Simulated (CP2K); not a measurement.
# GFN1-xTB run of C3H2O2 (propiolic acid)

Aim: the energy change on altering one bond length of C3H2O2 (propiolic acid) at GFN1-xTB, from 2 runs. 

The results are computed with CP2K 2026.2.

5 further runs of the same task are left out: 2 that didn't finish, 3 set aside as unsound or not needed.

## Step 1: The system as given

C3H2O2 has 7 atoms, charge 0, and is taken as a singlet. As SMILES, `C#CC(=O)O`. The coordinates come from a PBE0-D4/def2-TZVP relaxation. This is one conformer, not always the lowest.

Bond lengths: C1–C2 1.199 Å, C2–C3 1.444 Å, C3–O4 1.200 Å, C3–O5 1.338 Å, C1–H6 1.065 Å, O5–H7 0.968 Å. Angles: C1–C2–C3 177.4°, C2–C3–O4 124.1°, C2–C3–O5 111.7°, O4–C3–O5 124.2°, C2–C1–H6 179.9°, C3–O5–H7 106.5°.

## Step 2: A single-point energy at GFN1-xTB

molecule.xyz

```xyz
7

C     -0.656500     0.288200     1.767700
C     -0.291900     0.027300     0.656000
C      0.108300    -0.341000    -0.681600
O     -0.291600    -1.313200    -1.259800
O      0.979600     0.534500    -1.197100
H     -0.981400     0.518800     2.755700
H      1.194800     0.217300    -2.086500
```

calc.inp

```
&FORCE_EVAL
   METHOD Quickstep
   &DFT
      &QS
         METHOD XTB
         EPS_DEFAULT 1.0E-10
         &XTB
            GFN_TYPE TBLITE
            &TBLITE
               METHOD GFN1
            &END TBLITE
            CHECK_ATOMIC_CHARGES F
         &END XTB
      &END QS
      &POISSON
         PERIODIC NONE
         POISSON_SOLVER ANALYTIC
      &END POISSON
      &SCF
         SCF_GUESS ATOMIC
         EPS_SCF 1.0E-06
         MAX_SCF 150
         ADDED_MOS 4
         &DIAGONALIZATION
            ALGORITHM STANDARD
         &END DIAGONALIZATION
         &MIXING
            METHOD DIRECT_P_MIXING
            ALPHA 0.4
         &END MIXING
         &SMEAR ON
            METHOD FERMI_DIRAC
            ELECTRONIC_TEMPERATURE [K] 300
         &END SMEAR
      &END SCF
      &PRINT
         &MOMENTS
            PERIODIC F
            REFERENCE COM
            MAX_MOMENT 1
         &END MOMENTS
         &MO ON
            ENERGIES T
            OCCUPATION_NUMBERS T
            NDIGITS 6
            &EACH
               QS_SCF 0
            &END EACH
            ADD_LAST NUMERIC
         &END MO
         &HIRSHFELD OFF
         &END HIRSHFELD
      &END PRINT
   &END DFT
   &SUBSYS
      &CELL
         ABC 12.2 11.8 14.8
         PERIODIC NONE
      &END CELL
      &TOPOLOGY
         COORD_FILE_NAME molecule.xyz
         COORD_FILE_FORMAT XYZ
         &CENTER_COORDINATES
         &END CENTER_COORDINATES
      &END TOPOLOGY
   &END SUBSYS
&END FORCE_EVAL
&GLOBAL
   PROJECT_NAME calc
   RUN_TYPE ENERGY
   PRINT_LEVEL MEDIUM
&END GLOBAL
```

Launch:

```
OMP_NUM_THREADS=1 cp2k.psmp -i calc.inp > calc.out 2>&1
```

What it wrote (excerpt; [...] marks lines left out):

```text
CP2K| version string:                                       CP2K version 2026.2
[...]
 GLOBAL| Method name                                                        CP2K
[...]
 GLOBAL| Run type                                                         ENERGY
[...]
                             - Atoms:                                          7
[...]
                             - Spherical basis functions:                     24
[...]
 Number of electrons:                                                         26
[...]
  *** SCF run converged in    13 steps ***
[...]
  Fermi energy:                                                -0.33884389366947
[...]
 TB_DIPOLE| Moment [Debye]          0.59830254       1.54768160       0.99805017
 TB_DIPOLE| Derivative [a.u.]       0.00000000       0.00000000       0.00000000
[...]
 ENERGY| Total FORCE_EVAL ( QS ) energy [hartree]            -16.746309730515303
[...]
```

Wall time 1.2 s (1 thread of AMD EPYC 7R43 (Zen 3), shared host); peak memory 0.18 GiB.

## Step 3: The distorted shape, same level

molecule.xyz

```xyz
7

C     -0.961465    -0.018235     1.948131
C     -0.596865    -0.279135     0.836431
C     -0.196665    -0.647435    -0.501169
O     -0.596565    -1.619635    -1.079369
O      0.979600     0.534500    -1.197100
H     -1.286365     0.212365     2.936131
H      1.194800     0.217300    -2.086500
```

calc.inp

```
&GLOBAL
   PROJECT_NAME calc
   RUN_TYPE ENERGY
   PRINT_LEVEL MEDIUM
&END

&FORCE_EVAL
   METHOD Quickstep
   &DFT
      ! Quickstep
      &QS
         METHOD XTB
         EPS_DEFAULT 1.0E-10
         &XTB
            GFN_TYPE TBLITE
            &TBLITE
               METHOD GFN1
            &END
            CHECK_ATOMIC_CHARGES F
         &END
      &END
      ! cluster boundary conditions
      &POISSON
         PERIODIC NONE
         POISSON_SOLVER ANALYTIC
      &END
      &SCF
         SCF_GUESS ATOMIC
         EPS_SCF 1.0E-06
         MAX_SCF 150
         ADDED_MOS 4
         &DIAGONALIZATION
            ALGORITHM STANDARD
         &END
         &MIXING
            METHOD DIRECT_P_MIXING
            ALPHA 0.4
         &END
         &SMEAR ON
            METHOD FERMI_DIRAC
            ELECTRONIC_TEMPERATURE [K] 300
         &END
      &END
      &PRINT
         &MOMENTS
            PERIODIC F
            REFERENCE COM
            MAX_MOMENT 1
         &END
         &MO ON
            ENERGIES T
            OCCUPATION_NUMBERS T
            NDIGITS 6
            &EACH
               QS_SCF 0
            &END
            ADD_LAST NUMERIC
         &END
         &HIRSHFELD OFF
         &END
      &END
   &END
   &SUBSYS
      &CELL
         ABC 12.5 12.2 15
         PERIODIC NONE
      &END
      &TOPOLOGY
         COORD_FILE_NAME molecule.xyz
         COORD_FILE_FORMAT XYZ
         &CENTER_COORDINATES
         &END
      &END
   &END
&END
```

Launch:

```
OMP_NUM_THREADS=1 cp2k.psmp -i calc.inp -o calc.out
```

What it wrote (excerpt; [...] marks lines left out):

```text
CP2K| version string:                                       CP2K version 2026.2
[...]
 GLOBAL| Method name                                                        CP2K
[...]
 GLOBAL| Run type                                                         ENERGY
[...]
                             - Atoms:                                          7
[...]
                             - Spherical basis functions:                     24
[...]
 Number of electrons:                                                         26
[...]
  *** SCF run converged in    16 steps ***
[...]
  Fermi energy:                                                -0.38460459852528
[...]
 TB_DIPOLE| Moment [Debye]         -0.95980613       0.25076639       2.30383519
 TB_DIPOLE| Derivative [a.u.]       0.00000000       0.00000000       0.00000000
[...]
 ENERGY| Total FORCE_EVAL ( QS ) energy [hartree]            -16.671866464252496
[...]
```

Wall time 1.1 s (1 thread of AMD EPYC 7R43 (Zen 3), shared host); peak memory 0.19 GiB.

## Step 4: Summary of results

Level: GFN1-xTB.

```
                                                         quantity         value
                                        first shape: total energy  -16.74631 Eh
           first shape: dipole moment (from atomic charges alone)        1.94 D
                                         first shape: HOMO energy     -13.21 eV
                                         first shape: LUMO energy      -8.32 eV
                                       first shape: HOMO–LUMO gap       4.89 eV
                                    distorted shape: total energy  -16.67187 Eh
       distorted shape: dipole moment (from atomic charges alone)        2.51 D
                                     distorted shape: HOMO energy     -13.47 eV
                                     distorted shape: LUMO energy      -9.57 eV
                                   distorted shape: HOMO–LUMO gap       3.90 eV
energy change with the C3–O5 bond stretched from 1.338 to 1.807 Å      2.026 eV
```

What this shows: With the C3–O5 bond stretched from 1.338 to 1.807 Å the energy rises by 2.03 eV (195 kJ/mol). The first shape isn't relaxed at this level, so the change isn't measured from a minimum. The dipole (first shape) comes from point charges on the atoms alone, without atomic dipoles, so it is partial. The dipole (distorted shape) comes from point charges on the atoms alone, without atomic dipoles, so it is partial.
